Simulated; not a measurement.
Reaction: C3H5N (SMILES [N+](#[C-])CC) → C2H5 (SMILES [CH2]C, doublet) + CN (SMILES [C-]#[N+], doublet) (the C-N bond breaks)
Each species at its own B3LYP-D3(BJ)/def2-TZVP minimum.

Total energies in hartree. Radicals and triplets start from unrestricted determinants; spin-orbit coupling is neglected. Cores are frozen in correlated methods. No relativity. The UHF reference of CN ([C-]#[N+], doublet) is spin-contaminated (<S^2> up to 0.37 over the pure value in the sets run).

```tsv
species	HF/cc-pVTZ	CCSD(T)/cc-pVTZ	HF/cc-pVQZ	CCSD(T)/cc-pVQZ	CCSD(T)/cc-pVDZ	CCSDT(Q)/cc-pVDZ
1: C3H5N (SMILES [C-]#[N+]CC)	-170.99349	-171.73120	-171.00491	-171.78089	-171.55987	-171.56222
2: C2H5 (SMILES [CH2]C, doublet)	-78.62785	-79.00245	-78.63306	-79.02569	-78.91562	-78.91668
3: CN (SMILES [C-]#[N+], doublet)	-92.23520	-92.56541	-92.24165	-92.58980	-92.48814	-92.49250
```

Question: Work out the bond dissociation energy (enthalpy at 298 K, B3LYP-D3(BJ) rigid-rotor harmonic-oscillator terms) in kcal/mol: take Hartree-Fock from cc-pVQZ, extrapolate the CCSD(T) correlation energy as X^-3 (X = 3, 4), and add CCSDT(Q) - CCSD(T) in cc-pVDZ. The further terms named in the bracket sum to -0.00743 hartree. 1 hartree = 627.51 kcal/mol.

Answer: 
Species 1: correlation (64·(-0.77598) - 27·(-0.73771))/37 = -0.80391; step -0.00235; E1 = -171.00491 + (-0.80391) + (-0.00235) = -171.81117
Species 2: correlation (64·(-0.39263) - 27·(-0.37460))/37 = -0.40579; step -0.00106; E2 = -78.63306 + (-0.40579) + (-0.00106) = -79.03991
Species 3: correlation (64·(-0.34815) - 27·(-0.33021))/37 = -0.36124; step -0.00436; E3 = -92.24165 + (-0.36124) + (-0.00436) = -92.60725
-1·E1 +1·E2 +1·E3 -0.00743 = 0.15658 hartree = 98.3 kcal/mol.
